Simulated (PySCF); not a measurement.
Species: C3H5O2S (doublet state).
Z-matrix (Å and degrees, GFN2-xTB geometry), rows numbered from 1:
```
C 
C   1  1.2936
S   2  1.7691  1  131.24
C   3  1.8089  2  103.42  1  -165.51
O   3  1.4416  2  107.18  1   -50.31
O   3  1.4382  2  108.17  1    78.78
H   1  1.0816  2  121.65  3  -179.43
H   1  1.0894  2  124.28  3     0.94
H   4  1.0823  3  107.70  2    61.78
H   4  1.0834  3  108.54  2  -178.29
H   4  1.0822  3  107.64  2   -58.46
```

The hyperfine couplings belong to this conformer and change with its torsions.

Identity: `C=[C]S(C)(=O)=O` [radical].

Computed, not measured: UKS B3LYP, pcH-1 on C H O S, non-relativistic, mean-field spin-orbit, GIAO in PySCF 2.14.0. The structure is a single GFN2-xTB conformer in the gas phase; no vibrational or solvent corrections. A GFN2-xTB geometry isn't a minimum of the functional, and hyperfine couplings can be far from their values at a DFT geometry. The SCF solution wasn't tested for stability.

Q: Break the g tensor into its mass correction, gauge correction and orbital-Zeeman/spin–orbit terms.

A: 
```
                    Δg (ppm)     1     2     3
relativistic mass correction  -174  -174  -174
            gauge correction    32    22    13
   orbital Zeeman/spin–orbit  -590  -191  1268
                       total  -731  -343  1107
```

So g = 2.00159, 2.00198, 2.00343 and g_iso = 2.00233; the tensor is rhombic: the two nearest values differ by 21 % of g3 − g1. 

Q: What effective moment and Curie constant follow for a powder?

A: With the mean of g² = 4.0093 and S(S+1) = 0.75: μ_eff = √(⟨g²⟩S(S+1)) = 1.734 μB and χT = 0.12505·⟨g²⟩·S(S+1) = 0.376 cm³ K/mol (cgs; spin-Hamiltonian part alone).

Q: What are the electron Larmor frequencies g μB B/h along the three axes at 340 mT?

A: 9.5250, 9.5269, 9.5338 GHz for g1, g2 and g3, a range of 8.7 MHz.

Q: In a frozen sample, at which fields do the three g values resonate at 9.5, 34, 94 and 263 GHz (hyperfine left aside), and which band first spreads them over more than twice a line width of 1.0 mT?

A: 
```csv
band,GHz,B(g3) mT,B(g2) mT,B(g1) mT,spread mT
X,9.5,338.80,339.04,339.11,0.31
Q,34.0,1212.53,1213.41,1213.65,1.11
W,94.0,3352.30,3354.73,3355.38,3.08
J,263.0,9379.31,9386.10,9387.92,8.62
```

The spread grows in proportion to the frequency. W band is the first where it exceeds 2.0 mT.

The Mulliken spin populations are largest on C2 (+0.91), C1 (-0.16), H8 (+0.08) and O5 (+0.07). No atom but C2 exceeds +0.15. The positive populations add up to 1.16 and the negative ones to -0.16, together 2S = 1.

The HOMO–LUMO gaps are 6.22 eV among the α and 4.29 eV among the β orbitals.

Run time: the PySCF run behind this (11 atoms in its input) took 41 s of wall time on one thread of Arm Neoverse V2, with a peak memory of 0.72 GiB. The host was shared, so the time is rough.
